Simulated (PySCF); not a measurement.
Start geometry of `Fc1ccc[cH-]1` from GFN2-xTB (Å):
```
atom  x, y, z in Å
F1     2.4201   -0.6971    0.2048
C2     1.0809   -0.3114    0.0903
C3     0.0172   -1.1866   -0.0688
C4    -1.1317   -0.3939   -0.1408
C5    -0.7564    0.9405   -0.0260
C6     0.6323    1.0002    0.1196
H7     0.0719   -2.2643   -0.1255
H8    -2.1428   -0.7641   -0.2643
H9    -1.4230    1.7951   -0.0453
H10    1.2403    1.8864    0.2334
```

Q: What comes out of this run: PySCF, PBE0-D3(BJ)/def2-SVP geometry optimisation, gas phase?

A: 
```
atom  x, y, z in Å
F1     2.251   -0.754    0.483
C2     0.945   -0.361    0.385
C3    -0.139   -1.235    0.234
C4    -1.300   -0.420    0.172
C5    -0.904    0.926    0.287
C6     0.509    0.970    0.421
H7    -0.082   -2.325    0.176
H8    -2.326   -0.781    0.055
H9    -1.570    1.795    0.274
H10    1.143    1.853    0.532
```

The energy falls by 1.5 kcal/mol over 6 energy and gradient evaluations, the largest force component goes from 0.0318 to 2.2e-04 Eh/bohr, and the atoms move by 0.022 Å rms after alignment. The bond that changes most is F1–C2 (aryl fluorine to aromatic C–F carbon), which shortens by 0.031 Å. Bonds longer at the end by more than 0.005 Å: 9 of 10; shorter: 1. Rotational constants go from 9056, 3422, 2483 to 8856, 3420, 2467 MHz. The orientation of the end geometry is arbitrary; only internal coordinates are fixed.

The run used 104 basis functions and 37 SCF cycles in all. Hardware: one thread, Arm Neoverse V1, on a shared host. Cost: 20 s.

Whether it is a minimum is left open (no frequencies). The geometry's basis has no diffuse functions, a weakness for an anion.
